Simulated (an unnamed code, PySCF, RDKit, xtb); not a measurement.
# Which structure has the formula SiHSO+?, part 2 of 2

Only the formula SiHSO+ is given (charge +1). Aim: find the structure of lowest free energy at 298.15 K, then its properties.

xtb, the unnamed code and PySCF; isolated molecules. Earlier steps stand in the parts before.

## Step 13: Frequencies after a tight-binding relaxation (GFN2-xTB)

Contents of start.xyz:

```xyz
4
c652a
O     -1.747477    -0.395866    -0.365254
S     -3.874821     1.437373     1.622761
Si    -2.694976     0.398434     0.575479
H     -1.123401    -1.133547    -0.450732
```

Command:

```bash
$ xtb start.xyz --gfn 2 --ohess tight --chrg 1
```

Standard output, cut to the lines that bear on the results:

```text
* xtb version 6.7.1
[...]
          :  # basis functions                  25          :
[...]
          :  # electrons                        16          :
[...]
          :  Hamiltonian                  GFN2-xTB          :
[...]
          :  net charge                          1          :
          :  unpaired electrons                  0          :
[...]
   *** convergence criteria satisfied after 14 iterations ***
[...]
   *** GEOMETRY OPTIMIZATION CONVERGED AFTER 17 ITERATIONS ***
[...]
   *** convergence criteria satisfied after 3 iterations ***
[...]
         ::                     SUMMARY                     ::
         :::::::::::::::::::::::::::::::::::::::::::::::::::::
         :: total energy              -9.154900188182 Eh    ::
         :: gradient norm              0.000037750061 Eh/a0 ::
         :: HOMO-LUMO gap              3.535573280539 eV    ::
         ::.................................................::
         :: SCC energy                -9.235199609468 Eh    ::
         :: -> isotropic ES            0.115639858987 Eh    ::
         :: -> anisotropic ES         -0.016241180793 Eh    ::
         :: -> anisotropic XC         -0.033676242515 Eh    ::
         :: -> dispersion             -0.001739845419 Eh    ::
         :: repulsion energy           0.080299421286 Eh    ::
         :: add. restraining           0.000000000000 Eh    ::
         :: total charge               1.000000000000 e     ::
         :::::::::::::::::::::::::::::::::::::::::::::::::::::
[...]
         8        2.0000           -0.6067853             -16.5115 (HOMO)
         9                         -0.4768556             -12.9759 (LUMO)
[...]
     #   Z          covCN         q      C6AA      α(0)
     1   8 O        1.576    -0.162    16.800     5.531
     2  16 S        0.883     0.264   128.948    19.207
     3  14 Si       1.654     0.481   181.530    28.651
Molecule has the following symmetry elements: (Cinf) (sigma)
It seems to be the Cinfv point group
     4   1 H        0.805     0.417     0.454     1.058
[...]
          | TOTAL ENERGY               -9.154900188201 Eh   |
          | TOTAL ENTHALPY             -9.134590418892 Eh   |
          | TOTAL FREE ENERGY          -9.164817060392 Eh   |
          | GRADIENT NORM               0.000037569134 Eh/α |
[...]
```

## Step 14: Electronic excitations (TD-CAM-B3LYP/def2-SVPD)

An in-house driver calls PySCF's response routines at TD-CAM-B3LYP/def2-SVPD; it has no typed input.

Standard output:

```text
coarse grid: 4960 points
cycle   1  E = -762.7405040315  dE =  7.689e-01  |g| = 6.406e-01  |ddm| = 2.568e+00
cycle   2  E = -762.6579652312  dE =  8.254e-02  |g| = 8.996e-01  |ddm| = 1.917e+00
cycle   3  E = -762.8560615015  dE = -1.981e-01  |g| = 4.536e-02  |ddm| = 1.081e+00
cycle   4  E = -762.8565185427  dE = -4.570e-04  |g| = 2.449e-02  |ddm| = 1.117e-01
cycle   5  E = -762.8566618859  dE = -1.433e-04  |g| = 1.193e-02  |ddm| = 4.538e-02
cycle   6  E = -762.8567023576  dE = -4.047e-05  |g| = 1.496e-03  |ddm| = 1.193e-02
cycle   7  E = -762.8567040081  dE = -1.650e-06  |g| = 3.895e-04  |ddm| = 5.449e-03
final grid: 40256 points
cycle   8  E = -762.9453701936  dE = -6.404e-06  |g| = 8.144e-04  |ddm| = 1.627e-02
cycle   9  E = -762.9453701907  dE =  2.917e-09  |g| = 9.295e-04  |ddm| = 1.527e-03
cycle  10  E = -762.9453703433  dE = -1.526e-07  |g| = 1.203e-04  |ddm| = 7.283e-04
cycle  11  E = -762.9453703465  dE = -3.159e-09  |g| = 3.710e-05  |ddm| = 1.481e-04
cycle  12  E = -762.9453703468  dE = -3.733e-10  |g| = 2.037e-05  |ddm| = 7.349e-05
converged SCF energy = -762.9453703468

Static polarisability (au): isotropic 41.587, principal 32.144 32.472 60.147

Singlet excitations
state   eV       nm        f      main configurations
  1   3.7558    330.1   0.01499   H->L 0.99
  2   3.8013    326.2   0.01669   H-1->L 0.99
  3   5.0063    247.7   0.00008   H->L+1 0.80, H-1->L+2 0.20
  4   5.3013    233.9   0.00032   H-1->L+1 0.54, H->L+2 0.46
  5   5.3375    232.3   0.00000   H-1->L+2 0.80, H->L+1 0.20
  6   6.3604    194.9   0.01984   H-2->L 0.46, H->L+2 0.30, H-1->L+1 0.23
  7   7.7304    160.4   0.01882   H-3->L 0.97
  8   8.0407    154.2   0.05726   H-4->L 0.85

Triplet excitations (Tamm-Dancoff, eV): 3.1285 3.1467 4.2146
```

The roots found:

```
excited state  energy (eV)  strength
            1        3.756    0.0150
            2        3.801    0.0167
            3        5.006    0.0001
            4        5.301    0.0003
            5        5.338    0.0000
            6        6.360    0.0198
            7        7.730    0.0188
            8        8.041    0.0573
```

## Step 15: NMR shieldings (GIAO PBE0/pcSseg-1)

An in-house driver calls PySCF's response routines at GIAO PBE0/pcSseg-1; it has no typed input.

Standard output:

```text
coarse grid: 4960 points
cycle   1  E = -762.6912785426  dE =  8.225e-01  |g| = 6.885e-01  |ddm| = 2.195e+00
cycle   2  E = -762.4043900610  dE =  2.869e-01  |g| = 1.270e+00  |ddm| = 1.737e+00
cycle   3  E = -762.8021479416  dE = -3.978e-01  |g| = 1.625e-01  |ddm| = 1.273e+00
cycle   4  E = -762.8072438108  dE = -5.096e-03  |g| = 8.742e-02  |ddm| = 2.444e-01
cycle   5  E = -762.8095116561  dE = -2.268e-03  |g| = 9.270e-03  |ddm| = 9.376e-02
cycle   6  E = -762.8095289249  dE = -1.727e-05  |g| = 1.256e-03  |ddm| = 6.750e-03
cycle   7  E = -762.8095293136  dE = -3.887e-07  |g| = 3.345e-04  |ddm| = 1.618e-03
final grid: 40256 points
cycle   8  E = -762.8384476268  dE = -3.869e-06  |g| = 7.145e-03  |ddm| = 1.425e-02
cycle   9  E = -762.8384248930  dE =  2.273e-05  |g| = 1.182e-02  |ddm| = 1.560e-02
cycle  10  E = -762.8384576551  dE = -3.276e-05  |g| = 1.391e-03  |ddm| = 1.153e-02
cycle  11  E = -762.8384582587  dE = -6.035e-07  |g| = 3.970e-04  |ddm| = 1.808e-03
cycle  12  E = -762.8384582957  dE = -3.708e-08  |g| = 4.265e-05  |ddm| = 3.493e-04
cycle  13  E = -762.8384582962  dE = -5.041e-10  |g| = 3.833e-06  |ddm| = 4.340e-05
converged SCF energy = -762.8384582962

GIAO shielding tensors (ppm)
atom      isotropic    diamagn.    paramagn.     s11        s22        s33       span
  0 O      260.659     388.798    -128.139    173.596    203.710    404.670    231.074
  1 S      830.124    1055.145    -225.021    701.299    733.093   1055.981    354.682
  2 Si     380.747     880.514    -499.766    127.867    133.232    881.142    753.275
  3 H       24.523      27.031      -2.508     15.982     16.276     41.312     25.330
```

Isotropic shieldings (absolute, not shifts):

```
atoms  shielding (ppm)
   O1            260.7
   S2            830.1
  Si3            380.7
   H4            24.52
```

## Step 16: One electron fewer at the same geometry (PBE0/def2-TZVPD)

Contents of input.yaml:

```yaml
crystal:
  periodic: [false, false, false]
  atoms:
    - symbol: O
      position_ang: [-1.747477, -0.395866, -0.365254]
    - symbol: S
      position_ang: [-3.874821, 1.437373, 1.622761]
    - symbol: Si
      position_ang: [-2.694976, 0.398434, 0.575479]
    - symbol: H
      position_ang: [-1.123401, -1.133547, -0.450732]
basis:
  gaussian:
    orbitals: def2-TZVPD
total_charge: 2
hamiltonian:
  xc: pbe0
magnetization:
  spin_polarized: true
  initial_magnetization: 1
```

Command:

```bash
$ dft run input.yaml --threads 1 --pin off --max-ram 2610MiB --events-out events.jsonl --progress --plain --runs-dir runs
```

Standard output:

```text
Warning: RAYON_NUM_THREADS=1 ignored (pool sized by the plan → 1); use --threads N
[... 2 set-up lines as earlier in the session ...]
  parameter a = 0.25
  parameter kappa = 0.804
  parameter beta = 0.06672455060314922
  exchange = (1 - a)*pbe_x(kappa = kappa, mu = beta*pi^2/3) + a*exact_x
  correlation = pbe_c(beta = beta)
846 factors; their error is unknown
mean field evaluation 1: about -20723.0699 eV, gradient 8.1e1 eV
mean field evaluation 2: about -20587.3996 eV, gradient 1.5e2 eV
mean field evaluation 4: about -20740.8303 eV, gradient 2.4e1 eV
mean field evaluation 8: about -20743.7287 eV, gradient 1.6e-1 eV
mean field evaluation 16: about -20743.7696 eV, gradient 7.7e-4 eV
mean field evaluation 32: about -20743.7678 eV, gradient 6.1e-2 eV
mean field -20743.76957609 eV, -762.3194712892 hartree, gradient 9.1e-6 eV, S^2 0.755078; 1 other end points of the search recorded, 0 dependent functions left out
reference -20743.76960427 eV, -762.3194723249 hartree; 19, 18 occupied and 119, 120 virtual orbitals, 846 factors
Total energy: -20743.76960427 eV, -762.3194723249 hartree
```

Wall time 7.8 s (1 thread of Intel Xeon 6975P-C (Granite Rapids), shared host); peak memory 0.42 GiB.

Difference from the parent: 16.98 eV.

## Step 17: One electron more at the same geometry (PBE0/def2-TZVPD)

Contents of input.yaml:

```yaml
crystal:
  periodic: [false, false, false]
  atoms:
    - {symbol: O, position_ang: [-1.747477, -0.395866, -0.365254]}
    - {symbol: S, position_ang: [-3.874821, 1.437373, 1.622761]}
    - {symbol: Si, position_ang: [-2.694976, 0.398434, 0.575479]}
    - {symbol: H, position_ang: [-1.123401, -1.133547, -0.450732]}
basis:
  gaussian: {orbitals: def2-TZVPD}
scf: {lower_state_search: off}
magnetization: {spin_polarized: true, initial_magnetization: 1}
hamiltonian: {xc: pbe0}
total_charge: 0
```

Command:

```bash
$ dft run input.yaml --threads 1 --pin off --max-ram 2610MiB --events-out events.jsonl --progress --plain --runs-dir runs
```

Standard output, cut to the lines that bear on the results:

```text
Warning: RAYON_NUM_THREADS=1 ignored (pool sized by the plan → 1); use --threads N
[... 2 set-up lines as earlier in the session ...]
[...]
846 factors; their error is unknown
[...]
mean field -20767.90964729 eV, -763.2066025431 hartree, gradient 5.2e-6 eV, S^2 0.763710; 0 other end points of the search recorded, 0 dependent functions left out
reference -20767.90969120 eV, -763.2066041567 hartree; 20, 19 occupied and 118, 119 virtual orbitals, 846 factors
Total energy: -20767.90969120 eV, -763.2066041567 hartree
Checks for a lower state left out: stability, starts, cluster_reference, orbital_swaps, neighbouring_geometries, increment
```

Run time: 2 s. Hardware: 1 thread of Intel Xeon 6975P-C (Granite Rapids), shared host.

Parent less the species with the added electron: 7.16 eV.

## Step 18: The triplet at the same geometry (PBE0/def2-TZVPD)

Edit input.yaml of step 17 so:

```diff
@@ -9,5 +9,4 @@
   gaussian: {orbitals: def2-TZVPD}
-scf: {lower_state_search: off}
-magnetization: {spin_polarized: true, initial_magnetization: 1}
+magnetization: {spin_polarized: true, initial_magnetization: 2}
+total_charge: 1
 hamiltonian: {xc: pbe0}
-total_charge: 0
```

Command:

```bash
$ dft run input.yaml --threads 1 --pin off --max-ram 2610MiB --events-out events.jsonl --progress --plain --runs-dir runs
```

Standard output, cut to the lines that bear on the results:

```text
Warning: RAYON_NUM_THREADS=1 ignored (pool sized by the plan → 1); use --threads N
[... 7 set-up lines as earlier in the session ...]
846 factors; their error is unknown
mean field evaluation 1: about -20745.0042 eV, gradient 6.3e1 eV
mean field evaluation 2: about -20651.5871 eV, gradient 1.3e2 eV
mean field evaluation 4: about -20757.0086 eV, gradient 1.2e1 eV
mean field evaluation 8: about -20757.7030 eV, gradient 1.6e-1 eV
mean field evaluation 16: about -20757.7450 eV, gradient 5.5e-4 eV
mean field evaluation 32: about -20757.7433 eV, gradient 5.3e-2 eV
mean field -20757.74496436 eV, -762.8330573352 hartree, gradient 8.6e-6 eV, S^2 2.008427; 3 other end points of the search recorded, 0 dependent functions left out
reference -20757.74500509 eV, -762.8330588320 hartree; 20, 18 occupied and 118, 120 virtual orbitals, 846 factors
Total energy: -20757.74500509 eV, -762.8330588320 hartree
```

It took 8.7 s on 1 thread of Intel Xeon 6975P-C (Granite Rapids), shared host; peak memory 0.42 GiB.

It lies 3.01 eV above the singlet.

## Step 19: Stability of the closed-shell solution (PBE0/def2-SVP)

Edit start.xyz of step 13 so:

```diff
@@ -1,3 +1,3 @@
 4
-c652a
+
 O     -1.747477    -0.395866    -0.365254
```

Contents of input.py:

```python
from pyscf import gto, dft

mol = gto.Mole()
mol.atom = 'start.xyz'
mol.charge = 1
mol.spin = 0
mol.verbose = 3
mol.basis = 'def2-svp'
mol.max_memory = 1860
mol.build()

myscf = dft.RKS(mol)
myscf.xc = 'pbe0'
myscf = myscf.density_fit(auxbasis='def2-universal-jkfit')
myscf.grids.level = 3
myscf.max_cycle = 100
myscf.kernel()
if not myscf.converged:
    myscf = myscf.newton().run(myscf.mo_coeff, myscf.mo_occ)

e_tot = myscf.e_tot
print('E = %.10f Eh' % e_tot)
mo_i, mo_e, stable_i, stable_e = myscf.stability(internal=True, external=True, return_status=True)
print('stable: internal', stable_i, 'external', stable_e)
```

Command:

```bash
$ OMP_NUM_THREADS=1 python input.py
```

Standard output:

```text
converged SCF energy = -762.6043342383
E = -762.6043342383 Eh
<class 'pyscf.df.df_jk.DFRKS'> wavefunction is stable in the internal stability analysis
<class 'pyscf.df.df_jk.DFRKS'> wavefunction is stable in the real -> complex stability analysis
<class 'pyscf.df.df_jk.DFRKS'> wavefunction is stable in the RHF/RKS -> UHF/UKS stability analysis
stable: internal True external True
```

## Step 20: What came out

The summary covers parts 1 to 2.

| quantity | value |
| --- | --- |
| lowest structure found | [OH][Si][S] ‡, singlet |
| next finalist | [Si]=[O+]S, singlet, 19.7 kcal/mol higher in G |
| share at equilibrium, among the finalists | 100.0 % |
| funnel | 27 starts, 9 minima at GFN2-xTB, 8 screening runs, 3 relaxed, 3 ranked |
| harmonic wavenumbers, lowest and highest (PBE0-D3(BJ)/def2-SVP) | 203 and 3837 cm⁻¹ |
| rotational constants, same geometry | 65.33, 0.1169, 0.1167 cm⁻¹ |
| HOMO energy (PBE0/def2-TZVPD) | -14.54 eV |
| LUMO energy (PBE0/def2-TZVPD) | -9.22 eV |
| HOMO–LUMO gap (PBE0/def2-TZVPD) | 5.32 eV |
| lowest excitation (TD-CAM-B3LYP/def2-SVPD) | 3.76 eV (f = 0.015) |
| strongest of the states computed, same level | 8.04 eV (f = 0.057) |
| lowest triplet excitation, same level, Tamm-Dancoff | 3.13 eV |
| vertical ionisation energy | 16.98 eV |
| vertical recombination energy (electron added) | 7.16 eV |
| vertical triplet less singlet | +3.01 eV |

What this shows: The lowest structure found is `[OH][Si][S]` ‡. Among the finalists first place is clear (19.7 kcal/mol); structures outside the list aren't covered. GFN2-xTB, r2SCAN-D4/def2-SVP, PBE0-D3(BJ)/def2-SVP, HF/def2-TZVPP and MP2/def2-TZVPP already put its bonding pattern lowest among the structures in one piece; HF/STO-3G favours the singlet [Si]=[O+]S. A large T1 diagnostic among the finalists warns that one reference determinant may not suffice. It concerns: the finalist [Si]=[O+]S (singlet); the finalist O=[Si]=[SH+] (singlet). The search is not exhaustive (a finite list of starts, one conformer a finalist), so a lower isomer can't be ruled out.

‡ marks the bonded skeleton alone, with all bonds drawn single: no Lewis structure was assigned that passes a check against the bond lengths.
